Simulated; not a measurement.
Reaction: CHO2 (SMILES C(=O)[O], doublet) → CHO2 (SMILES O=[C]O, doublet)
Each species at its own B3LYP-D3(BJ)/def2-TZVP minimum, one conformer. The product is cis-HOCO, not the more stable trans conformer.

Total energies in hartree. Radicals and triplets start from unrestricted determinants; spin-orbit coupling is neglected. Cores are frozen in correlated methods. No relativity. The UHF reference of CHO2 ([O]C=O, doublet) is spin-contaminated (<S^2> up to 0.04 over the pure value in the sets run). The determinant of CHO2 ([O]C=O, doublet) is a saddle point of the SCF energy; a lower one exists, which strains HF and MP2.

```tsv
species	HF/cc-pVTZ	CCSD(T)/cc-pVTZ	HF/cc-pVQZ	CCSD(T)/cc-pVQZ	CCSDT(Q)/cc-pVTZ
1: CHO2 (SMILES [O]C=O, doublet)	-188.15519	-188.81015	-188.16984	-188.86803	-188.81374
2: CHO2 (SMILES O=[C]O, doublet)	-188.20541	-188.83361	-188.22020	-188.89190	-188.83555
```

Work out the isomerisation energy (enthalpy at 298 K, B3LYP-D3(BJ) rigid-rotor harmonic-oscillator terms) in kcal/mol: take Hartree-Fock from cc-pVQZ, extrapolate the CCSD(T) correlation energy as X^-3 (X = 3, 4), and add CCSDT(Q) - CCSD(T) in cc-pVTZ. The further terms named in the bracket sum to +0.00432 hartree. 1 hartree = 627.51 kcal/mol.


Species 1: correlation (64·(-0.69819) - 27·(-0.65496))/37 = -0.72974; step -0.00359; E1 = -188.16984 + (-0.72974) + (-0.00359) = -188.90317
Species 2: correlation (64·(-0.67170) - 27·(-0.62820))/37 = -0.70344; step -0.00194; E2 = -188.22020 + (-0.70344) + (-0.00194) = -188.92558
-1·E1 +1·E2 +0.00432 = -0.01809 hartree = -11.4 kcal/mol.
